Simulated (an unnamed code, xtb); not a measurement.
**C4H3NS: 4 structures ranked**

4 gas-phase structures of C4H3NS, from a drawn sample of its isomers (lower ones may exist). Each was relaxed with GFN2-xTB; where two conformers were screened, the lower at r2SCAN-D4/def2-SVP is listed:

A. `N#CCC=C=S`, a singlet
B. `CC(=C=S)C#N`, a singlet
C. `N#C/C=C\C=S`, a singlet
D. `N#CC#CCS`, a singlet

Estimate their order in r2SCAN-D4/def2-SVP energy at these geometries, lowest first.

Calculated order at r2SCAN-D4/def2-SVP: C (0.000), B (0.009), A (0.229), D (0.848) eV. Less than 1 kcal/mol parts C and B, so the order within that pair means little.

Energies above the lowest of each column, in eV; the last columns are at PBE0-D3(BJ)/def2-SVP geometries (a dash: not run or not comparable):

| structure | GFN2-xTB | HF/STO-3G | r2SCAN-D4/def2-SVP | PBE0-D3(BJ)/def2-SVP | CCSD(T)/def2-SVP + ΔMP2/def2-TZVPP |
| --- | --- | --- | --- | --- | --- |
| C | 0.192 | 0.461 | 0.000 | 0.000 | 0.000 |
| B | 0.000 | 0.000 | 0.009 | 0.041 | 0.096 |
| A | 0.232 | 0.308 | 0.229 | 0.219 | 0.237 |
| D | 0.610 | 0.430 | 0.848 | 0.819 | – |

CCSD(T)/def2-SVP + ΔMP2/def2-TZVPP puts C lowest of those it was run on; GFN2-xTB picks B, HF/STO-3G picks B. Flexible structures stand in one conformer each, not always the lowest. Frequencies (PBE0-D3(BJ)/def2-SVP) were run for A, B, C alone. ΔMP2 is the change of the MP2 energy from the smaller to the larger basis.

Over these structures GFN2-xTB departs from r2SCAN-D4/def2-SVP by 0.112 eV on average once a common shift is removed. The r2SCAN-D4/def2-SVP energy: about 0.9 s on a shared host (unnamed code).

Hardware used for the timed runs behind this: 2 threads of Intel Xeon 6975P-C (Granite Rapids). The machines were shared, and the unnamed code was a development build.
